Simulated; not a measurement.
**UPBE0/STO-3G run of PO2 (phosphorus dioxide)**

Aim: the energy change on altering one bond length of PO2 (phosphorus dioxide) at UPBE0/STO-3G, from 2 runs. 

The calculation is run with an electronic-structure code.

### Step 1. The structure to begin with

PO2: 3 atoms, total charge 0, spin state doublet. As SMILES, `[O]P=O`. Geometry: relaxed at GFN2-xTB.

Bond lengths: O1–P2 1.464 Å, P2–O3 1.464 Å. Angles: O1–P2–O3 123.4°.

### Step 2. The energy at UPBE0/STO-3G

Contents of run.yaml:

```yaml
crystal:
  periodic: [false, false, false]
  atoms:
    - {symbol: O, position_ang: [0.331710, 1.226310, 0.317670]}
    - {symbol: P, position_ang: [-0.403940, 0.077030, -0.212130]}
    - {symbol: O, position_ang: [0.072230, -1.303340, -0.105540]}
basis:
  gaussian:
    orbitals: STO-3G
magnetization:
  spin_polarized: true
  initial_magnetization: 1
hamiltonian:
  xc: {name: PBE0}
accuracy: high
```

Started as:

```
$ dft run run.yaml --threads 1 --pin off --max-ram 2610MiB --events-out events.jsonl --progress --plain --runs-dir runs
```

Standard output:

```text
Warning: RAYON_NUM_THREADS=1 ignored (pool sized by the plan → 1); use --threads N
Functional definition: PBE0
  name "PBE0"
  parameter a = 0.25
  parameter kappa = 0.804
  parameter beta = 0.06672455060314922
  exchange = (1 - a)*pbe_x(kappa = kappa, mu = beta*pi^2/3) + a*exact_x
  correlation = pbe_c(beta = beta)
336 factors; integrals over basis functions are off by at most 2.4e-8 eV
mean field evaluation 1: about -13203.8239 eV, gradient 2.9e1 eV
mean field evaluation 2: about -13199.1938 eV, gradient 3.9e1 eV
mean field evaluation 4: about -13210.0986 eV, gradient 3.9e-1 eV
mean field evaluation 8: about -13210.1131 eV, gradient 1.2e-2 eV
mean field evaluation 16: about -13210.1131 eV, gradient 2.3e-6 eV
mean field evaluation 32: about -13210.1034 eV, gradient 7.2e-1 eV
mean field -13210.11309201 eV, -485.4627019950 hartree, gradient 1.1e-8 eV, S^2 0.756002; 4 other end points of the search recorded, 0 dependent functions left out
reference -13210.11309277 eV, -485.4627020229 hartree; 16, 15 occupied and 3, 4 virtual orbitals, 336 factors
Total energy: -13210.11309277 eV, -485.4627020229 hartree
```

Run time: 1.7 s. Hardware: 1 thread of Arm Neoverse V2, shared host; peak memory 0.11 GiB.

### Step 3. The distorted shape, same level

Contents of job.yaml:

```yaml
crystal:
  periodic: [false, false, false]
  atoms:
    - {symbol: O, position_ang: [0.515647, 1.513668, 0.450138]}
    - {symbol: P, position_ang: [-0.403940, 0.077030, -0.212130]}
    - {symbol: O, position_ang: [0.072230, -1.303340, -0.105540]}
basis:
  gaussian:
    orbitals: STO-3G
magnetization:
  spin_polarized: true
  initial_magnetization: 1
hamiltonian:
  xc: pbe0
accuracy: high
```

Started as:

```
$ dft run job.yaml --threads 1 --pin off --max-ram 2610MiB --events-out events.jsonl --progress --plain --runs-dir runs
```

Standard output, shortened:

```text
Warning: RAYON_NUM_THREADS=1 ignored (pool sized by the plan → 1); use --threads N
[... 7 set-up lines as earlier in the session ...]
334 factors; integrals over basis functions are off by at most 2.7e-8 eV
mean field evaluation 1: about -13200.6223 eV, gradient 3.3e1 eV
mean field evaluation 2: about -13118.6451 eV, gradient 9.9e1 eV
mean field evaluation 4: about -13209.4935 eV, gradient 7.7e0 eV
mean field evaluation 8: about -13210.2484 eV, gradient 7.9e-1 eV
mean field evaluation 16: about -13210.2671 eV, gradient 8.1e-4 eV
mean field evaluation 32: about -13210.2144 eV, gradient 6.5e-1 eV
mean field -13210.26707462 eV, -485.4683607517 hartree, gradient 6.5e-8 eV, S^2 0.769362; 3 other end points of the search recorded, 0 dependent functions left out
reference -13210.26707540 eV, -485.4683607803 hartree; 16, 15 occupied and 3, 4 virtual orbitals, 334 factors
Total energy: -13210.26707540 eV, -485.4683607803 hartree
```

Run time: 1.9 s. Hardware: 1 thread of Arm Neoverse V2, shared host; peak memory 0.11 GiB.

### Step 4. Summary of results

Level: UPBE0/STO-3G.

```
                                                         quantity          value
                                        first shape: total energy  -485.46270 Eh
                                                first shape: ⟨S²⟩          0.756
                                    distorted shape: total energy  -485.46836 Eh
                                            distorted shape: ⟨S²⟩          0.769
energy change with the O1–P2 bond stretched from 1.464 to 1.830 Å      -0.154 eV
```

In words: With the O1–P2 bond stretched from 1.464 to 1.830 Å the energy falls by 0.15 eV (14.9 kJ/mol). The first shape isn't relaxed at this level, so the change isn't measured from a minimum. The minimal basis adds a large error of its own.
